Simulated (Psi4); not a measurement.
# [BH2F2]− (SMILES F[BH2-]F): an attempt with Psi4

Aim: a structure relaxation of [BH2F2]−.

The calculation is run with Psi4 1.11.

## Step 1: The structure to begin with

[BH2F2]− has 5 atoms, charge -1, and is taken as a singlet. SMILES: `F[BH2-]F`. The shape is that of a GFN2-xTB optimisation. The run starts from this shape.

Bond lengths: F1–B2 1.425 Å, B2–F3 1.425 Å, B2–H4 1.225 Å, B2–H5 1.225 Å. Angles: F1–B2–F3 107.4°, F1–B2–H4 109.0°, F1–B2–H5 109.1°, F3–B2–H4 109.0°, F3–B2–H5 109.1°, H4–B2–H5 113.0°.

## Step 2: The job

bf2h2.xyz

```xyz
5
BF2H2
F     -1.176970     0.624500     0.383180
B      0.033530     0.014270    -0.056090
F      0.407580    -0.947330     0.926670
H     -0.171950    -0.560090    -1.118950
H      0.907810     0.868650    -0.134810
```

run.py

```python
import psi4

psi4.set_memory('1600 MB')
psi4.set_num_threads(1)
psi4.core.set_output_file('output.dat', False)

with open('bf2h2.xyz') as f:
    atoms = ''.join(f.readlines()[2:])
molecule = psi4.geometry('-1 1\n' + atoms + '')

psi4.set_options({
    'basis': '3-21G',
    'scf_type': 'pk',
    'dct_functional': 'dc-12',
    'geom_maxiter': 60,
    'g_convergence': 'qchem',
    'screening': 'schwarz',
    's_orthogonalization': 'canonical',
})

e = psi4.optimize('dct')
print(f'total energy {e:.8f} hartree = {e * 27.211386:.5f} eV')
print(molecule.to_string(dtype='xyz', units='Angstrom'))
```

Started as:

```sh
$ python run.py
```

output.dat:

```text
gradient() will perform analytic gradient computation.

   => Loading Basis Set <=

    Name: 3-21G
    Role: ORBITAL
    Keyword: BASIS

         ---------------------------------------------------------
                                   SCF
                              RHF Reference
                        1 Threads,   1525 MiB Core
         ---------------------------------------------------------

  ==> Geometry <==

    Molecular point group: c1
    Full point group: C1

    Geometry (in Angstrom), charge = -1, multiplicity = 1:

       Center              X                  Y                   Z               Mass
    ------------   -----------------  -----------------  -----------------  -----------------
         F           -0.912251166130     0.735534527607    -0.067685962751    18.998403162730
         B            0.298248833870     0.125304527607    -0.506955962751    11.009305360000
         F            0.672298833870    -0.836295472393     0.475804037249    18.998403162730
         H            0.092768833870    -0.449055472393    -1.569815962751     1.007825032230
         H            1.172528833870     0.979684527607    -0.585675962751     1.007825032230

  Running in c1 symmetry.

[... 75 lines left out ...]
                        Total Energy        Delta E     RMS |[F,P]|
[... 3 lines left out ...]
   @RHF iter   2:  -223.61658503334181   -3.46012e-02   6.53724e-03 DIIS/ADIIS
[... 2 lines left out ...]
   @RHF iter   5:  -223.62640282126878   -4.60029e-06   1.89835e-05 DIIS
[... 2 lines left out ...]
   @RHF iter   8:  -223.62640318465924   -1.58593e-10   3.51356e-08 DIIS
[... 2 lines left out ...]
   @RHF iter  11:  -223.62640318466009    3.12639e-13   2.63796e-10 DIIS
[... 25 lines left out ...]
    Final Occupation by Irrep:
[... 10 lines left out ...]
    One-Electron Energy =                -449.6581529143892908
[... 16 lines left out ...]
 Dipole X            :         -1.3786177            1.1281114           -0.2505063
[... 22 lines left out ...]
 OEINTS: Overlap, kinetic, potential, dipole, and quadrupole integrals
[... 15 lines left out ...]
	*Total MP2 energy                 = -223.925742311736713
[... 6 lines left out ...]
	*=================================================================================*
	* Cycle  RMS [F, Kappa]   RMS Lambda Error   delta E        Total Energy     DIIS *
	*---------------------------------------------------------------------------------*
	* 1        1.642e-04         5.432e-04      3.530e-04   -223.925389314778442  S   *
	* 2        6.834e-05         1.662e-04     -1.868e-02   -223.944065251462007  S   *
	* 3        4.920e-05         5.091e-05      9.776e-03   -223.934288956970590  S   *
[... 12 lines of this table left out ...]
	* 16       4.104e-11         3.626e-11     -7.438e-10   -223.931942389469725  S/E *
	*=================================================================================*

	*   DC-12 SCF Energy                                 =    -223.306252584311949
	*   DC-12 Lambda Energy                              =      -0.625689805157770
	*   DC-12 Total Energy                               =    -223.931942389469725

	Orbital occupations:
		Doubly occupied orbitals
		   1A        1.9999     2A        1.9999     3A        1.9999     4A        1.9925
		   5A        1.9923     6A        1.9866     7A        1.9865     8A        1.9858
		   9A        1.9843    10A        1.9835    11A        1.9818    12A        1.9778
		  13A        1.9748

		Virtual orbitals
		  14A        0.0152    15A        0.0142    16A        0.0111    17A        0.0102
		  18A        0.0099    19A        0.0095    20A        0.0092    21A        0.0089
		  22A        0.0083    23A        0.0081    24A        0.0080    25A        0.0078
		  26A        0.0072    27A        0.0070    28A        0.0064    29A        0.0055
		  30A        0.0042    31A        0.0034

	total time  =          3 seconds =       0.05 minutes
```

Standard output:

```text
Some dependencies such as QCElemental have not yet finished migration to pydantic v2. If issues are encountered please downgrade pydantic or upgrade QCElemental as appropriate
Traceback (most recent call last):
  File "run.py", line 21, in <module>
    e = psi4.optimize('dct')
RuntimeError: Density matrices, properties, and analytic gradients not implemented in DC-12 functional
```

It took 7.2 s on 1 thread of Intel Xeon Platinum 8259CL at 2.50GHz (Skylake/Cascade Lake), shared host; peak memory 0.2 GiB.

## Step 3: Reading the log

The program broke off before the end.

The telling line is `RuntimeError: Density matrices, properties, and analytic gradients not implemented in DC-12 functional`. As typed, the program can't run this.
